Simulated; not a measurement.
# NO+ (singlet): inputs that go wrong at distance N1–O2 = 2.806 Å

2 inputs are run for NO+ (singlet) as typed; the log has to tell whether the result can be used and what must change.

Computed with an electronic-structure code, Gaussian basis. Level: the settings change from run to run.

36 further runs of the same task are left out: 11 for a known fault of the program, 16 that didn't finish, 9 set aside as unsound or not needed. Runs told in other sessions of the task aren't counted.

### Step 1. The geometry

The geometry derives from a PBE0/def2-TZVP stationary point (not a proven minimum). One bond is set to the value named and the two fragments are kept rigid.

2 atoms, charge 1, spin multiplicity 1.

Atoms are counted from 1 here; the program's logs count them from 0.

No contacts short enough for the rule that draws bonds.

### Step 2. Input 1

in.yaml

```yaml
crystal:
  periodic: [false, false, false]
  atoms:
    - {symbol: N, position_ang: [0.000000, 0.000000, 0.000000]}
    - {symbol: O, position_ang: [0.000000, 0.000000, 2.806000]}
basis:
  gaussian: {orbitals: 6-31G}
total_charge: 1
magnetization: {spin_polarized: false}
correlation: {method: fic_mrcisd_q, electrons: valence}
```

On the command line:

```sh
> dft run in.yaml --threads 1 --pin off --events-out ev --progress --plain --max-ram 2393MiB
```

The program printed:

```text
Error: this correlation method needs an active space: name one as the reference
```

Run time: 0.03 s. Hardware: 1 thread of Arm Neoverse V2, shared host.

**Diagnosis.** The run was refused. This method needs an active space and has none. To mend it, add an active_space block.

### Step 3. Input 2

in.yaml

```yaml
crystal:
  periodic: [false, false, false]
  atoms:
    - {symbol: N, position_ang: [0.000000, 0.000000, 0.000000]}
    - {symbol: O, position_ang: [0.000000, 0.000000, 2.806000]}
basis:
  gaussian: {orbitals: 6-31G}
total_charge: 1
magnetization: {spin_polarized: false}
correlation: {method: mp2, electrons: outside_noble_gas}
scf: {max_iter: 3}
```

Launched as before.

The program printed:

```text
Error: invalid value for `basis.gaussian`: such a run doesn't read scf.max_iter; remove what it names
```

Wall time 0.03 s (1 thread of Arm Neoverse V2, shared host).

Diagnosis: The run was refused. The input holds a key that the program doesn't read here. To mend it, remove it or spell it as the reference does.

### Step 4. Summary

| input | level | ended | cause | time |
| --- | --- | --- | --- | --- |
| 1 | 'fic_mrcisd_q'/6-31G | refused | this method needs an active space and has none | 0.03 s |
| 2 | MP2 on RHF/6-31G | refused | the input holds a key that the program doesn't read here | 0.03 s |

2 refused.
